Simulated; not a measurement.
**One shape, several levels: S2 (sulfur dimer)**

Aim: a comparison of 6 runs (UHF/STO-3G, U-revPBE/STO-3G, UBLYP/STO-3G, UHSE06/STO-3G, UPBE0/STO-3G, USVWN5/STO-3G) of S2 (sulfur dimer). 

Program for the calculation: unnamed code.

41 further runs of the same task are left out: 19 that didn't finish, 22 set aside as unsound or not needed.

## (1) The molecule

The species is S2 (2 atoms), meant as a triplet with charge 0. As SMILES, `S=S`. The S2–S1 distance was set to 3.778 Å, away from the relaxed value.

## (2) A single-point energy at UHF/STO-3G (run 1)

File in.yaml:

```yaml
crystal:
  periodic: [false, false, false]
  atoms:
    - {symbol: S, position_ang: [0.000000, 0.000000, -1.889200]}
    - {symbol: S, position_ang: [0.000000, 0.000000, 1.889200]}
basis:
  gaussian: {orbitals: STO-3G}
magnetization: {spin_polarized: true, initial_magnetization: 2}
accuracy: high
hamiltonian: {xc: hf}
```

The run is started by

```bash
dft run in.yaml --threads 1 --pin off --max-ram 2610MiB --events-out events.jsonl --progress --plain --runs-dir runs
```

Log:

```text
Warning: RAYON_NUM_THREADS=1 ignored (pool sized by the plan → 1); use --threads N
Functional definition: HF
  name "HF"
  exchange = exact_x
  correlation = 0
267 factors; integrals over basis functions are off by at most 7.6e-9 eV
mean field evaluation 1: about -21384.9399 eV, gradient 8.7e-1 eV
mean field evaluation 2: about -21384.9426 eV, gradient 8.7e-1 eV
mean field evaluation 4: about -21384.9518 eV, gradient 2.6e-4 eV
mean field evaluation 8: about -21384.9518 eV, gradient 6.2e-5 eV
mean field evaluation 16: about -21385.6937 eV, gradient 4.6e0 eV
mean field evaluation 32: about -21394.3579 eV, gradient 9.8e-3 eV
mean field evaluation 64: about -21394.3590 eV, gradient 1.1e-1 eV
mean field evaluation 96: about -21392.6289 eV, gradient 1.6e-6 eV
mean field evaluation 128: about -21384.9399 eV, gradient 8.7e-1 eV
mean field evaluation 160: about -21394.3551 eV, gradient 2.8e-1 eV
mean field evaluation 192: about -21394.3599 eV, gradient 1.5e-3 eV
mean field evaluation 224: about -21394.3534 eV, gradient 3.3e-1 eV
mean field evaluation 256: about -21394.3585 eV, gradient 1.4e-3 eV
mean field evaluation 288: about -21384.9518 eV, gradient 6.4e-8 eV
mean field -21394.36047119 eV, -786.2282456980 hartree, gradient 1.7e-9 eV, S^2 2.999974; 16 other end points of the search recorded, 0 dependent functions left out
reference -21394.36047119 eV, -786.2282456980 hartree; 17, 15 occupied and 1, 3 virtual orbitals, 267 factors
Total energy: -21394.36047119 eV, -786.2282456980 hartree
```

It took 1.1 s on 1 thread of Arm Neoverse V2, shared host.

## (3) The energy at U-revPBE/STO-3G (run 2)

File job.yaml:

```yaml
crystal:
  periodic: [false, false, false]
  atoms:
    - {symbol: S, position_ang: [0.000000, 0.000000, -1.889200]}
    - {symbol: S, position_ang: [0.000000, 0.000000, 1.889200]}
basis:
  gaussian: {orbitals: STO-3G}
magnetization: {spin_polarized: true, initial_magnetization: 2}
hamiltonian: {xc: {name: revPBE}}
accuracy: high
```

The run is started by

```bash
dft run job.yaml --threads 1 --pin off --max-ram 2610MiB --events-out events.jsonl --progress --plain --runs-dir runs
```

Log:

```text
Warning: RAYON_NUM_THREADS=1 ignored (pool sized by the plan → 1); use --threads N
[... 31 lines left out ...]
Total energy: -21420.09503428 eV, -787.1739734480 hartree
```

Wall time 23 s (1 thread of Arm Neoverse V2, shared host); peak memory 0.1 GiB.

## (4) A single-point energy at UBLYP/STO-3G (run 3)

File run.yaml:

```yaml
crystal:
  periodic: [false, false, false]
  atoms:
    - {symbol: S, position_ang: [0.000000, 0.000000, -1.889200]}
    - {symbol: S, position_ang: [0.000000, 0.000000, 1.889200]}
basis:
  gaussian:
    orbitals: STO-3G
magnetization:
  spin_polarized: true
  initial_magnetization: 2
hamiltonian:
  xc: {name: BLYP}
accuracy: high
```

The run is started by

```bash
dft run run.yaml --threads 1 --pin off --max-ram 2610MiB --events-out events.jsonl --progress --plain --runs-dir runs
```

Log:

```text
Warning: RAYON_NUM_THREADS=1 ignored (pool sized by the plan → 1); use --threads N
[... 38 lines left out ...]
Total energy: -21422.04755571 eV, -787.2457272871 hartree
```

Run time: 25 s. Hardware: 1 thread of Arm Neoverse V2, shared host; peak memory 0.1 GiB.

Runs 4 to 5 aren't shown in full; the table further down has their settings and results.

## (5) A single-point energy at USVWN5/STO-3G (run 6)

job.yaml, as its differences from that of step 3:

```diff
@@ -7,4 +7,4 @@
   gaussian: {orbitals: STO-3G}
+accuracy: high
+hamiltonian: {xc: {name: SVWN5}}
 magnetization: {spin_polarized: true, initial_magnetization: 2}
-hamiltonian: {xc: {name: revPBE}}
-accuracy: high
```

The run is started by

```bash
dft run job.yaml --threads 1 --pin off --max-ram 2610MiB --events-out events.jsonl --progress --plain --runs-dir runs
```

Log:

```text
Warning: RAYON_NUM_THREADS=1 ignored (pool sized by the plan → 1); use --threads N
[... 31 lines left out ...]
Total energy: -21346.84144979 eV, -784.4819538710 hartree
```

It took 13 s on 1 thread of Arm Neoverse V2, shared host; peak memory 0.091 GiB.

## (6) All runs side by side

| run | level | energy (Eh) | ⟨S²⟩ | wall time |
| --- | --- | --- | --- | --- |
| 1 | UHF/STO-3G | -786.228246 | 3.000 | 1.1 s |
| 2 | U-revPBE/STO-3G | -787.173973 | 3.000 | 23 s |
| 3 | UBLYP/STO-3G | -787.245727 | 2.999 | 25 s |
| 4 | UHSE06/STO-3G | -787.056583 | 3.000 | 36 s |
| 5 | UPBE0/STO-3G | -787.070918 | 3.000 | 32 s |
| 6 | USVWN5/STO-3G | -784.481954 | 2.999 | 13 s |

## (7) Summary of results

| quantity | value |
| --- | --- |
| run 6: total energy | -784.48195 Eh |
| run 6: ⟨S²⟩ | 2.999 |

**Reading.** Totals of different functionals can't be ranked against each other. In runs 1, 2, 3, 4, 5, 6 the basis is minimal, so the values are rough. Spin contamination of the reference: run 1 ⟨S²⟩ = 3.00, run 5 ⟨S²⟩ = 3.00, run 4 ⟨S²⟩ = 3.00, run 2 ⟨S²⟩ = 3.00, run 3 ⟨S²⟩ = 3.00, run 6 ⟨S²⟩ = 3.00. Where it is this large, the reference is a mixture of spin states, and values that rest on it are in doubt. All runs together took 2.2 min, the longest 36 s.
